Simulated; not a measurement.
How the surface energy of the (0001) face of hcp Os moves with the method

No measured value is used here.

```tsv
level (code)	value (J/m²)
LDA	3.47
PBE	2.95
PBEsol	3.34
```

Density-functional levels without +SOC have no spin–orbit coupling. Computed faces are unreconstructed. Each level is taken at its own relaxed cell. The program's density-functional and Hartree–Fock values are scalar-relativistic unless marked +SOC, with PAW data made under PBE.

The program is an electronic-structure code.
